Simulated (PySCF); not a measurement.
Species: thioacetone, C₃H₆S.
Bonds: C1–C2, C2–C3, C2–S4 (double). Hydrogens: H5, H6, H7 on C1; H8, H9, H10 on C3.

The same species was optimised twice, with GFN2-xTB and with PBE0-D3(BJ)/def2-SVP (PySCF), and the same property calculations (PySCF, gas phase) were run on both structures.

```
   coordinate  GFN2-xTB  PBE0-D3(BJ)/def2-SVP  change
    C3–H9 (Å)     1.091                 1.104  +0.013
    C1–H6 (Å)     1.091                 1.104  +0.013
    C1–H5 (Å)     1.091                 1.104  +0.013
   C3–H10 (Å)     1.091                 1.103  +0.012
    C3–H8 (Å)     1.087                 1.096  +0.009
    C1–H7 (Å)     1.087                 1.096  +0.009
    C2–C3 (Å)     1.489                 1.498  +0.009
    C1–C2 (Å)     1.489                 1.498  +0.009
    C2=S4 (Å)     1.624                 1.627  +0.003
 C1–C2–C3 (°)     116.6                 115.3    -1.3
 H5–C1–H6 (°)     107.4                 106.2    -1.2
H9–C3–H10 (°)     107.3                 106.3    -1.0
 C1–C2–S4 (°)     121.7                 122.4    +0.7
 C3–C2–S4 (°)     121.6                 122.3    +0.7
 C2–C3–H8 (°)     110.9                 111.5    +0.6
H8–C3–H10 (°)     109.2                 109.8    +0.6
 C2–C1–H7 (°)     110.9                 111.5    +0.6
```

Rotational constants: A = 8754, B = 5035, C = 3328 MHz (GFN2-xTB) against A = 8763, B = 4941, C = 3289 MHz (PBE0-D3(BJ)/def2-SVP). Atoms that the bonding makes alike are paired by their places after alignment.

On the GFN2-xTB structure: HOMO (eV) -6.26 [PBE0/pcSseg-1]; LUMO (eV) -1.87 [PBE0/pcSseg-1]; dipole (D) 2.94 [PBE0/pcSseg-1]; GIAO shielding of C1/C3 (mean) (ppm) 143.2 [PBE0/pcSseg-1]; GIAO shielding of C2 (ppm) -85.9 [PBE0/pcSseg-1]; GIAO shielding of S4 (ppm) -519.1 [PBE0/pcSseg-1].

Q: What do these properties become on the PBE0-D3(BJ)/def2-SVP structure?

A: 
```tsv
property	level	on GFN2-xTB	on PBE0-D3(BJ)/def2-SVP	change
HOMO (eV)	PBE0/pcSseg-1	-6.26	-6.29	-0.03
LUMO (eV)	PBE0/pcSseg-1	-1.87	-1.91	-0.04
dipole (D)	PBE0/pcSseg-1	2.94	2.93	-0.01
energy, GFN2-xTB geometry as zero (kcal/mol)	PBE0/pcSseg-1	0.0	-0.2	-0.2
GIAO shielding of C1/C3 (mean) (ppm)	PBE0/pcSseg-1	143.2	141.1	-2.1
GIAO shielding of C2 (ppm)	PBE0/pcSseg-1	-85.9	-86.1	-0.2
GIAO shielding of S4 (ppm)	PBE0/pcSseg-1	-519.1	-514.2	+4.9
```

The heavy atoms differ by 0.010 Å rms after alignment. Among all bonds C1–H5, C1–H6, C3–H9 and C3–H10 change most and about equally (+0.012 to +0.013 Å). Changes are differences of the printed values. Neither structure is proved a minimum here.

Wall time of the runs with 10 atoms in the input: PBE0/pcSseg-1 NMR shielding (2 runs), 4.9 to 8.7 s each; PBE0-D3(BJ)/def2-SVP geometry optimisation, 16 s. They ran on one thread of Arm Neoverse V2 (where recorded). The times give a sense of scale, and aren't a controlled comparison. Some hosts were shared with other jobs, which can slow a run.
